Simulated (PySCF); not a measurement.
Isomers of C3H6O2.

All values: PBE0/def2-SVPD (PySCF) at PBE0-D3(BJ)/def2-SVP geometries, gas phase, one conformer each. Core orbitals are frozen in the response; Δα² is half the sum of the squared differences of the principal polarisabilities.

Question: Rank by polarisability anisotropy Δα, lowest first.
A. `[CH3:1][CH2:2][C:3](=[O:4])[OH:5]` with C1–C2–C3–O4 1°, C2–C3–O5–H 180°
B. `[CH2:1]1[CH2:2][O:3][CH2:4][O:5]1` with O5–C1–C2–O3 -37°, C1–C2–O3–C4 28°, C2–O3–C4–O5 -9°, O3–C4–O5–C1 -15°
C. `[CH3:1][CH2:2][O:3][CH:4]=[O:5]` with C1–C2–O3–C4 175°, C2–O3–C4–O5 0°
D. `[OH:1][CH:2]1[CH2:3][O:4][CH2:5]1` with H–O1–C2–C3 50°, O1–C2–C3–O4 -131°, C2–C3–O4–C5 10°, C3–O4–C5–C2 -10°, O1–C2–C5–O4 131°
E. `[CH3:1][O:2][CH2:3][CH:4]=[O:5]` with C1–O2–C3–C4 -76°, O2–C3–C4–O5 162°

Answer: D (0.87 Å³), B (1.31 Å³), E (1.78 Å³), A (2.09 Å³), C (2.49 Å³).

Question: Rank by HOMO–LUMO gap, lowest first.
A. `[CH2:1]1[CH2:2][O:3][CH2:4][O:5]1` with O5–C1–C2–O3 -37°, C1–C2–O3–C4 28°, C2–O3–C4–O5 -9°, O3–C4–O5–C1 -15°
B. `[OH:1][CH:2]1[CH2:3][O:4][CH2:5]1` with H–O1–C2–C3 50°, O1–C2–C3–O4 -131°, C2–C3–O4–C5 10°, C3–O4–C5–C2 -10°, O1–C2–C5–O4 131°
C. `[CH3:1][O:2][CH2:3][CH:4]=[O:5]` with C1–O2–C3–C4 -76°, O2–C3–C4–O5 162° (methoxyacetaldehyde)
D. `[CH3:1][CH2:2][O:3][CH:4]=[O:5]` with C1–C2–O3–C4 175°, C2–O3–C4–O5 0° (ethyl formate)

Answer: C (6.28 eV), B (8.02 eV), A (8.15 eV), D (8.33 eV).

All values together:

```csv
SMILES,μ (D),HOMO (eV),LUMO (eV),α (Å³),Δα (Å³),ΔSCF removal energy (eV)
OC1COC1,0.64,-7.54,0.47,6.53,0.87,9.88
CCC(=O)O,1.68,-8.22,0.09,6.70,2.09,10.60
C1COCO1,1.18,-7.43,0.72,6.46,1.31,9.72
COCC=O,2.13,-7.43,-1.15,6.81,1.78,9.65
CCOC=O,2.22,-8.36,-0.03,6.79,2.49,10.81
```

Conformers: `[OH:1][CH:2]1[CH2:3][O:4][CH2:5]1` with H–O1–C2–C3 50°, O1–C2–C3–O4 -131°, C2–C3–O4–C5 10°, C3–O4–C5–C2 -10°, O1–C2–C5–O4 131°; `[CH3:1][CH2:2][C:3](=[O:4])[OH:5]` with C1–C2–C3–O4 1°, C2–C3–O5–H 180°; `[CH2:1]1[CH2:2][O:3][CH2:4][O:5]1` with O5–C1–C2–O3 -37°, C1–C2–O3–C4 28°, C2–O3–C4–O5 -9°, O3–C4–O5–C1 -15°; `[CH3:1][O:2][CH2:3][CH:4]=[O:5]` with C1–O2–C3–C4 -76°, O2–C3–C4–O5 162°; `[CH3:1][CH2:2][O:3][CH:4]=[O:5]` with C1–C2–O3–C4 175°, C2–O3–C4–O5 0°.

By how much does the ΔSCF value exceed −ε(HOMO) over the species that have both?

By 2.22 to 2.45 eV, 2.34 eV on average, over 5 species.

Timing: 5 timed runs behind this (TDDFT PBE0/def2-SVPD; inputs of 11 atoms) took 22 to 56 s of wall time each (median 43 s), on one thread of Arm Neoverse V1 (where recorded). Some hosts were shared, so the times are rough.
